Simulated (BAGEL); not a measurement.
# doublet C3H6S+: levels of theory compared

Wanted: a comparison of 5 runs (UHF/STO-3G, UHF/3-21G, ROHF/6-31G*, UHF/6-31G*, ROHF/cc-pVDZ) of doublet C3H6S+. 

Program for the calculation: BAGEL 1.2.2.

## 1. The structure to begin with

C3H6S+: 10 atoms, total charge +1, spin state doublet. SMILES of the parent species: `C1CSC1`. The coordinates come from a PBE0-D4/def2-TZVP relaxation. That shape belongs to the parent species and isn't relaxed for this state.

Bond lengths: C1–C2 1.533 Å, C2–S3 1.830 Å, C1–C4 1.533 Å, S3–C4 1.830 Å, C1–H5 1.093 Å, C1–H6 1.091 Å, C2–H7 1.092 Å, C2–H8 1.089 Å, C4–H9 1.089 Å, C4–H10 1.092 Å. Some angles: C1–C2–S3 90.9°, C2–C1–C4 96.0°, C2–S3–C4 77.0°, C1–C4–S3 90.9°, C1–C2–H7 113.4°, C1–C2–H8 116.6°, S3–C2–H7 111.0°, S3–C2–H8 114.5°, C2–C1–H5 115.7°, C2–C1–H6 110.3°.

## 2. A single-point energy at UHF/STO-3G (density fitting with cc-pvqz-jkfit) (run 1)

Input file input.json:

```json
{ "bagel": [

{
  "title": "molecule",
  "basis": "sto-3g",
  "df_basis": "cc-pvqz-jkfit",
  "angstrom": "true",
  "geometry": [
    { "atom": "C", "xyz": [      -0.553650,       0.401340,      -0.248380 ] },
    { "atom": "C", "xyz": [      -0.269940,      -1.103970,      -0.307740 ] },
    { "atom": "S", "xyz": [       0.943050,      -0.957110,       1.055030 ] },
    { "atom": "C", "xyz": [       0.727570,       0.775450,       0.505620 ] },
    { "atom": "H", "xyz": [      -0.696780,       0.894710,      -1.212880 ] },
    { "atom": "H", "xyz": [      -1.428770,       0.596740,       0.373390 ] },
    { "atom": "H", "xyz": [       0.217860,      -1.417360,      -1.232630 ] },
    { "atom": "H", "xyz": [      -1.107750,      -1.767310,      -0.096730 ] },
    { "atom": "H", "xyz": [       0.624440,       1.496320,       1.315660 ] },
    { "atom": "H", "xyz": [       1.543970,       1.081200,      -0.151340 ] }
  ]
},

{
  "title": "uhf",
  "charge": 1,
  "nopen": 1
},

{
  "title": "print",
  "file": "orbitals.molden",
  "orbitals": "true"
}

]}
```

Run with:

```
$ BAGEL_NUM_THREADS=1 BAGEL input.json > input.out
```

Output:

```text
* using 1 threads per process

  ===============================================================
  ===============================================================

  *** Geometry ***

  { "atom" : "C", "xyz" : [     -1.046247,      0.758423,     -0.469370 ] },
  { "atom" : "C", "xyz" : [     -0.510113,     -2.086201,     -0.581544 ] },
  { "atom" : "S", "xyz" : [      1.782106,     -1.808676,      1.993718 ] },
[... 6 lines of this table left out ...]
  { "atom" : "H", "xyz" : [      2.917680,      2.043172,     -0.285991 ] },

  Number of auxiliary basis functions:      772

  Since a DF basis is specified, we compute 2- and 3-index integrals:
    o Being stored without compression. Storage requirement is 0.006 GB

  Number of basis functions:       30
  Number of electrons      :       40

    * METHOD: MOLECULE                             0.91

  *** Open-shell HF ***

  === Nuclear Repulsion ===
   165.2186187261

      * DIIS with orbital gradients will be used.

  === UHF iteration (sto-3g) ===
      0       -508.62287013          0.02429839           0.11
      1       -508.67867337          0.00760994           0.11
      2       -508.68458097          0.00256370           0.11
[... 14 lines of this table left out ...]
     17       -508.68618350          0.00000000           0.11
    * SCF iteration converged.

    * S^2 (UHF) is 0.7652

    * Permanent dipole moment:
           (   -0.232218,     0.151930,    -0.066258) a.u.

    * METHOD: UHF                                  2.11

    * METHOD: PRINT                                0.01

  ===============================================================
```

It took 3.3 s on 1 thread of Arm Neoverse N1, shared host; peak memory 0.082 GiB.

## 3. The energy at UHF/3-21G (density fitting with cc-pvqz-jkfit) (run 2)

Input file calc.json:

```json
{ "bagel" : [

{
  "title" : "molecule",
  "basis" : "3-21g",
  "df_basis" : "cc-pvqz-jkfit",
  "angstrom" : true,
  "geometry" : [
    { "atom" : "C", "xyz" : [      -0.553650,       0.401340,      -0.248380 ] },
    { "atom" : "C", "xyz" : [      -0.269940,      -1.103970,      -0.307740 ] },
    { "atom" : "S", "xyz" : [       0.943050,      -0.957110,       1.055030 ] },
    { "atom" : "C", "xyz" : [       0.727570,       0.775450,       0.505620 ] },
    { "atom" : "H", "xyz" : [      -0.696780,       0.894710,      -1.212880 ] },
    { "atom" : "H", "xyz" : [      -1.428770,       0.596740,       0.373390 ] },
    { "atom" : "H", "xyz" : [       0.217860,      -1.417360,      -1.232630 ] },
    { "atom" : "H", "xyz" : [      -1.107750,      -1.767310,      -0.096730 ] },
    { "atom" : "H", "xyz" : [       0.624440,       1.496320,       1.315660 ] },
    { "atom" : "H", "xyz" : [       1.543970,       1.081200,      -0.151340 ] }
  ]
},

{
  "title" : "uhf",
  "charge" : 1,
  "nopen" : 1
},

{
  "title" : "print",
  "file" : "orbitals.molden",
  "orbitals" : true
}

]}
```

Run with:

```
$ BAGEL_NUM_THREADS=1 BAGEL calc.json > calc.out
```

Output:

```text
* using 1 threads per process

  ===============================================================
  ===============================================================

  *** Geometry ***

  { "atom" : "C", "xyz" : [     -1.046247,      0.758423,     -0.469370 ] },
  { "atom" : "C", "xyz" : [     -0.510113,     -2.086201,     -0.581544 ] },
  { "atom" : "S", "xyz" : [      1.782106,     -1.808676,      1.993718 ] },
[... 6 lines of this table left out ...]
  { "atom" : "H", "xyz" : [      2.917680,      2.043172,     -0.285991 ] },

  Number of auxiliary basis functions:      772

  Since a DF basis is specified, we compute 2- and 3-index integrals:
    o Being stored without compression. Storage requirement is 0.017 GB

  Number of basis functions:       52
  Number of electrons      :       40

    * METHOD: MOLECULE                             0.92

  *** Open-shell HF ***

  === Nuclear Repulsion ===
   165.2186187261

      * DIIS with orbital gradients will be used.

  === UHF iteration (3-21g) ===
      0       -511.60766723          0.02660167           0.20
      1       -511.67653879          0.00734643           0.20
      2       -511.68471594          0.00314902           0.20
[... 16 lines of this table left out ...]
     19       -511.68750504          0.00000001           0.20
    * SCF iteration converged.

    * S^2 (UHF) is 0.7629

    * Permanent dipole moment:
           (   -0.002628,    -0.089454,     0.209932) a.u.

    * METHOD: UHF                                  4.20

    * METHOD: PRINT                                0.02

  ===============================================================
```

Run time: 5.4 s. Hardware: 1 thread of Arm Neoverse N1, shared host; peak memory 0.11 GiB.

Runs 3 to 4 aren't shown in full; the table further down has their settings and results.

## 4. A single-point energy at ROHF/cc-pVDZ (density fitting with cc-pvqz-jkfit) (run 5)

Input file hf.json:

```json
{ "bagel" : [

{
  "title" : "molecule",
  "basis" : "cc-pvdz.json",
  "df_basis" : "cc-pvqz-jkfit",
  "angstrom" : true,
  "geometry" : [
    { "atom" : "C", "xyz" : [   -0.553650,    0.401340,   -0.248380 ] },
    { "atom" : "C", "xyz" : [   -0.269940,   -1.103970,   -0.307740 ] },
    { "atom" : "S", "xyz" : [    0.943050,   -0.957110,    1.055030 ] },
    { "atom" : "C", "xyz" : [    0.727570,    0.775450,    0.505620 ] },
    { "atom" : "H", "xyz" : [   -0.696780,    0.894710,   -1.212880 ] },
    { "atom" : "H", "xyz" : [   -1.428770,    0.596740,    0.373390 ] },
    { "atom" : "H", "xyz" : [    0.217860,   -1.417360,   -1.232630 ] },
    { "atom" : "H", "xyz" : [   -1.107750,   -1.767310,   -0.096730 ] },
    { "atom" : "H", "xyz" : [    0.624440,    1.496320,    1.315660 ] },
    { "atom" : "H", "xyz" : [    1.543970,    1.081200,   -0.151340 ] }
  ]
},
{ "title" : "rohf", "charge" : 1, "nopen" : 1 },
{ "title" : "print", "file" : "orbitals.molden", "orbitals" : true }

]}
```

The basis set cc-pVDZ is read from a file made from the Basis Set Exchange's data (not shown).

Run with:

```
$ BAGEL_NUM_THREADS=1 BAGEL hf.json > hf.out
```

Output:

```text
* using 1 threads per process

  ===============================================================
  ===============================================================

  *** Geometry ***

  { "atom" : "C", "xyz" : [     -1.046247,      0.758423,     -0.469370 ] },
  { "atom" : "C", "xyz" : [     -0.510113,     -2.086201,     -0.581544 ] },
  { "atom" : "S", "xyz" : [      1.782106,     -1.808676,      1.993718 ] },
[... 6 lines of this table left out ...]
  { "atom" : "H", "xyz" : [      2.917680,      2.043172,     -0.285991 ] },

  Number of auxiliary basis functions:      772

  Since a DF basis is specified, we compute 2- and 3-index integrals:
    o Being stored without compression. Storage requirement is 0.050 GB

  Number of basis functions:       90
  Number of electrons      :       40

    * METHOD: MOLECULE                             1.12

  *** Open-shell HF ***

  === Nuclear Repulsion ===
   165.2186187261

      * DIIS with orbital gradients will be used.

  === ROHF iteration (cc-pvdz.json) ===
      0       -514.16859224          0.02638520           0.38
      1       -514.29110030          0.01182397           0.38
      2       -514.31390004          0.00643175           0.38
[... 15 lines of this table left out ...]
     18       -514.32245519          0.00000001           0.38
    * SCF iteration converged.

    * S^2 (ROHF) is 0.7500

    * Permanent dipole moment:
           (   -0.031830,    -0.047321,     0.148389) a.u.

    * METHOD: ROHF                                 7.58

    * METHOD: PRINT                                0.03

  ===============================================================
```

It took 9 s on 1 thread of Arm Neoverse N1, shared host; peak memory 0.17 GiB.

## 5. The series

```tsv
run	level	energy (Eh)	⟨S²⟩	wall time
1	UHF/STO-3G (density fitting with cc-pvqz-jkfit)	-508.686184	0.765	3.3 s
2	UHF/3-21G (density fitting with cc-pvqz-jkfit)	-511.687505	0.763	5.4 s
3	ROHF/6-31G* (density fitting with cc-pvqz-jkfit, spherical functions)	-514.295048	0.750	7.2 s
4	UHF/6-31G* (density fitting with cc-pvqz-jkfit, spherical functions)	-514.300167	0.765	7.5 s
5	ROHF/cc-pVDZ (density fitting with cc-pvqz-jkfit)	-514.322455	0.750	9 s
```

## 6. Results

| quantity | value |
| --- | --- |
| run 5: total energy | -514.32246 Eh |
| run 5: ⟨S²⟩ | 0.750 |

In run 1 the basis is minimal, so the values are rough. All runs together took 32 s, the longest 9 s.
